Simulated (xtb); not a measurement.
Species: CH3O, SMILES `C[O]` (charge 0, multiplicity 2).

Give a relaxed geometry from GFN2-xTB in xtb 6.7.1.

Several could match; the one computed here: the end point of this relaxation (other conformers can exist; outside a Z-matrix the atoms follow the SMILES, hydrogens last).
Cartesian coordinates (Å) in one orientation:
```xyz
5

C     -0.010     0.035    -0.019
O      1.294     0.004     0.121
H     -0.511    -0.097     0.968
H     -0.406     0.935    -0.519
H     -0.367    -0.878    -0.551
```
